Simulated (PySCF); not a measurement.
Molecule: Methylisothiocyanate (CN=C=S, C2H3NS).

Bonds (- single, = double, # triple, : aromatic): C1-N2 1.398 Å, N2=C3 1.181 Å, C3=S4 1.587 Å. C1 carries H5, H6, H7.

Spin–spin couplings on one PBE0-D3(BJ)/def2-SVP geometry, PySCF, gas phase, non-relativistic, equivalent pairs averaged; isotopes ¹³C, ¹H, ¹⁵N, ³³S; basis pcJ-1.

Question: How do the couplings (Hz) change with the functional? Times are CPU seconds on shared hosts with different chips, so compare them loosely.

Answer: 
```tsv
functional	functions	¹J(C1,H5)	¹J(N2,C3)	¹J(C3,S4)	¹J(C1,N2)	²J(H5,H6)	²J(N2,H5)	²J(N2,S4)	core-s
HF	142	185.2	-103.2	-53.2	-47.0	-34.4	17.7	-10.4	5.7
LDA	142	111.3	-64.5	-36.1	-17.7	-10.3	1.6	-1.4	5.5
PBE	142	135.2	-66.6	-37.4	-22.2	-14.1	2.5	-1.1	8.7
KT2	142	143.7	-57.2	-34.0	-15.6	-19.2	3.4	-1.0	9.1
B3LYP	142	148.5	-70.6	-39.3	-25.9	-16.0	3.1	-2.3	10
PBE0	142	140.6	-69.2	-39.6	-25.1	-16.5	3.9	-2.2	10
B97-2	142	134.5	-68.1	-30.3	-26.2	-14.3	3.6	-2.9	9.7
BHandHLYP	142	161.1	-76.6	-42.9	-31.0	-19.8	5.4	-4.2	11
CAM-B3LYP	142	146.2	-71.1	-44.7	-26.2	-16.6	3.5	-3.2	13
```

Hardware for the timed runs behind this: one thread of Intel Xeon Platinum 8375C (where recorded). Some machines were shared with other jobs.
